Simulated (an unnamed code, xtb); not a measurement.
# Relative energy of two structures of BFH3Si−

Structure a: the triplet with the links of `[BH3-][Si]F`. Structure b: a singlet given by its coordinates. Both are isolated ions in the gas phase, relaxed with B3LYP-D3(BJ)/def2-SVPD.

a (Å):

```xyz
6

B    -0.6361    1.6656    0.4511
F     0.2537    3.8898    2.5745
Si   -0.8084    3.6624    1.2322
H    -0.9501    0.9612    1.4036
H     0.5414    1.5929    0.1192
H    -1.4308    1.6493   -0.4797
```

b (Å):

```tsv
atom	x (Å)	y (Å)	z (Å)
B	0.9724	-0.2674	0.7165
F	-1.7079	0.8104	-0.5016
Si	-0.8022	-0.5003	0.1398
H	1.4313	0.7712	1.1530
H	1.5503	-1.3025	1.0086
H	-1.1616	-1.5968	-0.8341
```

Close contacts (Å): B1–Si3 1.88, F2–Si3 1.72, B1–H4 1.22, B1–H5 1.22, Si3–H6 1.51.

Q: Estimate E(b) − E(a) at the level CCSD(T)/def2-SVPD + ΔMP2/def2-TZVPPD.

A: Calculated at CCSD(T)/def2-SVPD + ΔMP2/def2-TZVPPD: E(b) − E(a) = −87.8 kJ/mol, so structure b lies lower.

The same difference at several levels:

```csv
level,geometry,E(b) − E(a) (kJ/mol),departure from the last row (kJ/mol),"job, with rough time for the two"
HF/STO-3G,GFN2-xTB,+57.0,+144.7,"single point, 0.18 s"
r2SCAN-D4/def2-SVPD,GFN2-xTB,−72.2,+15.6,"single point, 4.6 s"
B3LYP-D3(BJ)/def2-SVPD,B3LYP-D3(BJ)/def2-SVPD,−73.8,+14.0,"optimisation, 44 s"
HF/def2-SVPD,B3LYP-D3(BJ)/def2-SVPD,−16.1,+71.7,part of the CCSD(T) run
MP2/def2-SVPD,B3LYP-D3(BJ)/def2-SVPD,−67.0,+20.7,part of the CCSD(T) run
CCSD(T)/def2-SVPD,B3LYP-D3(BJ)/def2-SVPD,−74.9,+12.9,single point
CCSD(T)/def2-SVPD + ΔMP2/def2-TZVPPD,B3LYP-D3(BJ)/def2-SVPD,−87.8,,"single point, 25 s"
```

HF/STO-3G puts the two in the other order. The largest departure from CCSD(T)/def2-SVPD + ΔMP2/def2-TZVPPD is that of HF/STO-3G, 144.7 kJ/mol. The last row adds to CCSD(T) the change of the MP2 difference between the two basis sets, here −12.9 kJ/mol, a large step that makes the value less sure. The triplet state of a needn't be its ground state.

With harmonic frequencies from B3LYP-D3(BJ)/def2-SVPD (ideal gas, rigid rotor, one conformer each, 298.15 K, 1 atm): on the last row, ΔE + ΔZPE = −88.8, ΔH = −89.9, ΔG = −83.3 kJ/mol.

The T1 diagnostic of structure b is large, so the coupled-cluster value is less sure. Open shells are spin-unrestricted. The correlated steps freeze 7 core orbitals. ΔG holds the spin degeneracy. Mirror images aren't counted in ΔG. Programs: unnamed code, xtb 6.7.1; the last row on 1 thread of Arm Neoverse V2 on a shared host.

Wall-clock times with 6 atoms in the input: unnamed code (12 runs), 0.08 to 62 s each. They ran on one thread of Arm Neoverse V2. The machines were shared, so the times are rough. The unnamed code was a development build.
